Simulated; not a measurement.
Consider the substitution at a C–C bond: `CC(=O)CC=O` + `OCO` → `O=CCOCO` + `CC=O`.

Computed with an electronic-structure code on PBE0-D4/def2-TZVP structures; ΔE is electronic, products minus reactants. CCSD(T)/CBS is the MP2 limit (def2-TZVPP, def2-QZVPP) plus CCSD(T) − MP2 in def2-TZVPP, frozen cores. This one scheme is used for every species. One conformer a species, not always the lowest.

```
     species  CCSD/CBS(def2) energy (Eh)
`CC(=O)CC=O`                  -306.09668
       `OCO`                  -190.77260
   `O=CCOCO`                  -343.19982
      `CC=O`                  -153.64449
```

Work out ΔE.

ΔE = (-343.19982) + (-153.64449) − (-306.09668) − (-190.77260) = 0.02497 Eh = +65.6 kJ/mol. CCSD(T)/CBS gives +66.2 kJ/mol.

Largest T1 diagnostic among the species: 0.015.

In def2-TZVPP, CCSD(T) changes the Hartree–Fock value by +6.7 kJ/mol (the triples alone add +0.6 kJ/mol) and MP2 changes it by +12.6 kJ/mol.

Wall times of runs on species here: PBE0-D4/def2-TZVP vibrational analysis (2 runs), 21 s to 1.9 min each. They ran on 4 threads of Arm Neoverse V1 or Intel Xeon 6975P-C. Shared hosts; development build.
